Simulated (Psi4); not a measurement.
# CH4FSi (SMILES C[SiH]F) at UTPSS/aug-cc-pVDZ

Aim: the vertical electron affinity of CH4FSi at UTPSS/aug-cc-pVDZ, from 2 runs. 

Program for the calculation: Psi4 1.11.

2 further runs of the same task are left out: 2 set aside as unsound or not needed. Runs told in other sessions of the task aren't counted.

### 1 The system as given

CH4FSi: 7 atoms, total charge 0, spin state doublet. As SMILES, `C[SiH]F`. The coordinates come from a PBE0-D4/def2-TZVP relaxation.

Bond lengths: C1–Si2 1.864 Å, Si2–F3 1.609 Å, C1–H4 1.091 Å, C1–H5 1.093 Å, C1–H6 1.094 Å, Si2–H7 1.494 Å. Angles: C1–Si2–F3 108.7°, C1–Si2–H7 111.7°, F3–Si2–H7 106.7°, Si2–C1–H4 111.5°, Si2–C1–H5 109.9°, Si2–C1–H6 110.0°, H4–C1–H5 108.4°, H4–C1–H6 108.5°, H5–C1–H6 108.5°.

### 2 A single-point energy at UTPSS/aug-cc-pVDZ

ch4fsi.in

```
memory 2200 MB

molecule geom {
  0 2
  C     -0.653500     0.389500    -0.298000
  Si     0.917400    -0.594100    -0.104100
  F      0.640700    -1.812800     0.909600
  H     -1.444900    -0.207800    -0.754100
  H     -0.470200     1.260900    -0.931700
  H     -1.000700     0.738300     0.679600
  H      2.011300     0.226000     0.498700
  units angstrom
  symmetry c1
  no_reorient
  no_com
}

set globals {
  basis                aug-cc-pVDZ
  reference            uks
  puream               true
  e_convergence        1e-09
  d_convergence        1e-08
  scf_type             pk
  dft_radial_points    99
  dft_spherical_points 590
  maxiter              100
}

e_tot, wfn = energy("tpss", return_wfn=True)
```

Launch:

```bash
$ psi4 -n 1 ch4fsi.in ch4fsi.out
```

ch4fsi.out, shortened:

```text
[...]
  Running in c1 symmetry.
[...]
  Nuclear repulsion =  106.882451970993884
[...]
  Multiplicity = 2
[...]
  Nalpha       = 17
  Nbeta        = 16
[...]
    Number of basis functions: 109
[...]
   @UKS iter   1:  -429.50657050191313   -1.61225e-01   8.26350e-03 ADIIS/DIIS
[...]
   @UKS iter  13:  -429.91028702981509   -2.38742e-12   5.32722e-09 DIIS
[...]
   @S^2 Observed:                7.517236289E-01
[...]
    Orbital Energies [Eh]
    ---------------------
    Alpha Occupied:
       1A    -65.741218     2A    -24.429082     3A    -10.001640
       4A     -5.157184     5A     -3.535150     6A     -3.533589
       7A     -3.529699     8A     -1.114948     9A     -0.667167
      10A     -0.492483    11A     -0.408667    12A     -0.396530
      13A     -0.384807    14A     -0.374811    15A     -0.368007
      16A     -0.299903    17A     -0.187969
    Alpha Virtual:
      18A     -0.018734    19A     -0.016564    20A      0.006672
      21A      0.016656    22A      0.028039    23A      0.032240
      24A      0.047242    25A      0.059447    26A      0.068946
[...]
  @UKS Final Energy:  -429.91028702981509
   => Energetics <=
    Nuclear Repulsion Energy =            106.8824519709938841
    One-Electron Energy =                -806.4094595699025376
    Two-Electron Energy =                 307.9793632107972599
    DFT Exchange-Correlation Energy =     -38.3626426417036939
    Empirical Dispersion Energy =           0.0000000000000000
    VV10 Nonlocal Energy =                  0.0000000000000000
    Total Energy =                       -429.9102870298150947
  UHF NO Occupations:
  HONO-2 :   15  A 1.9998602
  HONO-1 :   16  A 1.9994033
[...]
 Multipole Moments:
 ------------------------------------------------------------------------------------
     Multipole            Electronic (a.u.)      Nuclear  (a.u.)        Total (a.u.)
 ------------------------------------------------------------------------------------
 L = 1.  Multiply by 2.5417464519 to convert [e a0] to [Debye]
 Dipole X            :        -26.3023586           26.0487408           -0.2536178
 Dipole Y            :         38.8714797          -38.3202443            0.5512354
 Dipole Z            :         -8.6558221            8.3781008           -0.2777213
 Magnitude           :                                                    0.6673167
[...]
```

Wall time 66 s (1 thread of AMD EPYC 9R45 (Zen 5), shared host); peak memory 1.1 GiB.

### 3 The singlet anion at the same level

job.json

```json
{
  "schema_name": "qcschema_input",
  "schema_version": 1,
  "molecule": {
    "schema_name": "qcschema_molecule",
    "schema_version": 2,
    "symbols": ["C", "Si", "F", "H", "H", "H", "H"],
    "geometry": [-1.23493602, 0.73604833, -0.56313839, 1.73363475, -1.12268629, -0.19672049, 1.21074753, -3.42569552, 1.71889488, -2.73046528, -0.39268509, -1.42504247, -0.88854922, 2.38275567, -1.76065783, -1.89104893, 1.3951848, 1.28425787, 3.80080615, 0.4270781, 0.94240642],
    "molecular_charge": -1,
    "molecular_multiplicity": 1,
    "fix_symmetry": "c1"
  },
  "driver": "energy",
  "model": {
    "method": "tpss",
    "basis": "aug-cc-pVDZ"
  },
  "keywords": {
    "puream": true,
    "e_convergence": 1e-09,
    "d_convergence": 1e-08,
    "scf_type": "pk",
    "dft_radial_points": 99,
    "dft_spherical_points": 590,
    "scf_properties": ["WIBERG_LOWDIN_INDICES", "LOWDIN_CHARGES", "QUADRUPOLE"]
  }
}
```

Launch:

```bash
$ psi4 --qcschema job.json -n 1 --memory 2200MB
```

stdout, shortened:

```text
[...]
  Running in c1 symmetry.
[...]
  Nuclear repulsion =  106.882452003914793
[...]
  Multiplicity = 1
[...]
  Nalpha       = 17
  Nbeta        = 17
[...]
    Number of basis functions: 109
[...]
   @RKS iter   1:  -429.39246179203900   -4.71165e-02   9.00856e-03 DIIS/ADIIS
[...]
   @RKS iter  14:  -429.92990407381956   -3.97904e-12   3.85213e-09 DIIS
[...]
    Orbital Energies [Eh]
    ---------------------
    Doubly Occupied:
       1A    -65.499379     2A    -24.225784     3A     -9.814535
       4A     -4.916461     5A     -3.295098     6A     -3.290776
       7A     -3.288401     8A     -0.913646     9A     -0.479664
      10A     -0.284929    11A     -0.214041    12A     -0.205572
      13A     -0.185943    14A     -0.183960    15A     -0.170692
      16A     -0.098003    17A      0.063866
[...]
  @RKS Final Energy:  -429.92990407381956
   => Energetics <=
    Nuclear Repulsion Energy =            106.8824520039147927
    One-Electron Energy =                -813.3021302252082023
    Two-Electron Energy =                 315.0378100026186985
    DFT Exchange-Correlation Energy =     -38.5480358551447964
    Empirical Dispersion Energy =           0.0000000000000000
    VV10 Nonlocal Energy =                  0.0000000000000000
    Total Energy =                       -429.9299040738195572
[...]
 Multipole Moments:
 ------------------------------------------------------------------------------------
     Multipole            Electronic (a.u.)      Nuclear  (a.u.)        Total (a.u.)
 ------------------------------------------------------------------------------------
 L = 1.  Multiply by 2.5417464519 to convert [e a0] to [Debye]
 Dipole X            :          1.8586637           -2.7379416           -0.8792780
 Dipole Y            :         -5.2337855            5.5794419            0.3456564
 Dipole Z            :          3.0946585           -1.7976209            1.2970375
 Magnitude           :                                                    1.6046540
 L = 2.  Multiply by 1.3450342976 to convert [e a0^2] to [Debye ang]
 Quadrupole XX       :       -100.3582022           70.3530312          -30.0051710
 Quadrupole XY       :         44.8014812          -42.3060112            2.4954700
[...]
```

The result, in JSON:

```text
{
 "driver": "energy",
 "model": {
  "method": "tpss",
  "basis": "aug-cc-pVDZ"
 },
 "success": true,
 "return_result": -429.92990407381956,
 "properties": {
  "calcinfo_nbasis": 109,
  "calcinfo_nmo": 109,
  "calcinfo_nalpha": 17,
  "calcinfo_nbeta": 17,
  "calcinfo_natom": 7,
  "nuclear_repulsion_energy": 106.88245200391479,
  "return_energy": -429.92990407381956,
  "scf_one_electron_energy": -813.3021302252082,
  "scf_two_electron_energy": 315.0378100026187,
  "scf_xc_energy": -38.548035855144796,
  "scf_dipole_moment": [-0.8792779604446521, 0.34565638859195147, 1.2970375273595516],
  "scf_total_energy": -429.92990407381956,
  "scf_iterations": 14
 }
}
```

Wall time 42 s (1 thread of AMD EPYC 9R45 (Zen 5), shared host); peak memory 1.1 GiB.

### 4 What came out

Level: UTPSS/aug-cc-pVDZ.

| quantity | value |
| --- | --- |
| doublet CH4FSi: total energy | -429.91029 Eh |
| doublet CH4FSi: dipole moment | 1.70 D |
| doublet CH4FSi: HOMO energy (highest over α and β) | -5.11 eV |
| doublet CH4FSi: LUMO energy (lowest over α and β) | -3.17 eV |
| doublet CH4FSi: ⟨S²⟩ | 0.752 |
| singlet anion: total energy | -429.92990 Eh |
| singlet anion: HOMO energy | 1.74 eV |
| singlet anion: LUMO energy | 2.67 eV |
| singlet anion: HOMO–LUMO gap (to an unbound level, set by the basis) | 0.93 eV |
| vertical electron affinity (to the singlet anion) | 0.534 eV |

At fixed nuclei the extra electron is bound by 0.53 eV (51.5 kJ/mol). With no_com the log's rotational constants are taken about the origin, not the centre of mass, so they aren't the molecule's. The HOMO (singlet anion) lies at positive energy, 1.74 eV, from the functional's self-interaction, a short basis or an electron that isn't bound; only total energies against the neutral tell.
